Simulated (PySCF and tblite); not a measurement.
4 constitutional isomers of C5H10O:

| isomer | SMILES |
| --- | --- |
| A | [CH2:1]1[CH2:2][CH2:3][O:4][CH2:5][CH2:6]1 |
| B | [OH:1][CH2:2][CH:3]1[CH2:4][CH2:5][CH2:6]1 |
| C | [CH3:1][C@H:2]([OH:3])[CH:4]1[CH2:5][CH2:6]1 |
| D | [OH:1][CH:2]1[CH2:3][CH2:4][CH2:5][CH2:6]1 |

Measured ¹³C shifts of one of them (ppm against TMS, one entry a carbon; solvent not stated per compound (mostly CDCl3 or CCl4); Pretsch, Buehlmann, Badertscher, Structure Determination of Organic Compounds, 4th ed. (2009)): 73.7, 35.4, 35.4, 23.4, 23.4.

Protocol: conformer search, at most 4 conformers an isomer, GFN2-xTB geometries, energies B3LYP/def2-TZVP (IEF-PCM, chloroform) (D3(BJ) added where defined), GIAO shieldings B3LYP/pcSseg-1 (IEF-PCM, chloroform), weights at 298.15 K with GFN2-xTB thermal terms. Programs: PySCF with density fitting and tblite.

Computed shifts in falling order:

| carbon | measured | A | B | C | D |
| --- | --- | --- | --- | --- | --- |
| 1 | 73.7 | 74.8 | 77.0 | 81.6 | 80.4 |
| 2 | 35.4 | 74.8 | 40.7 | 25.4 | 42.4 |
| 3 | 35.4 | 32.9 | 25.3 | 23.8 | 42.4 |
| 4 | 23.4 | 32.9 | 25.3 | 5.6 | 29.9 |
| 5 | 23.4 | 29.6 | 18.6 | 3.4 | 29.9 |

Which structure fits the measured spectrum?

After a straight-line fit of each column to the measured values (slope held to 0.85 to 1.15; an offset alone for few or close values), with errors scored by one-sided Student-t tails (width 2.5 ppm, 10 degrees of freedom):

```tsv
isomer	slope	mean error (ppm)	largest error	P (%)
A	1.000	11.47	28.7	0.0
B	1.000	5.25	9.2	0.0
C	1.000	7.40	18.2	0.0
D	1.000	0.19	0.2	100.0
```

The score favours D, which is the compound measured. Its computed assignment: ¹H (against TMS): 4.56 (H2, 1H), 1.97 (H3a/H6a, 2H), 1.80 (H4a/H5a, 2H), 1.57 (H3b/H6b, 2H), 1.54 (H4b/H5b, 2H). ¹³C (against TMS): 80.4 (C2), 42.4 (C3/C6), 29.9 (C4/C5). H not on carbon is left out.

Shifts are unscaled: against experiment ¹³C can be off by 15 ppm or more and ¹H by 0.8 ppm. A force-field rotamer fell away at GFN2-xTB, so the set may lack it. GFN2-xTB leaves a saturated small ring flat here that puckers in reality. The cap on conformers cut off some of the population, so the set may be incomplete. At least one structure keeps an imaginary mode at the tight-binding level.

The calculation behind this (16 atoms in its input) took 5.9 min (wall time) on one thread of AMD EPYC 9R45, with a peak memory of 0.94 GiB. The host was shared with other jobs.
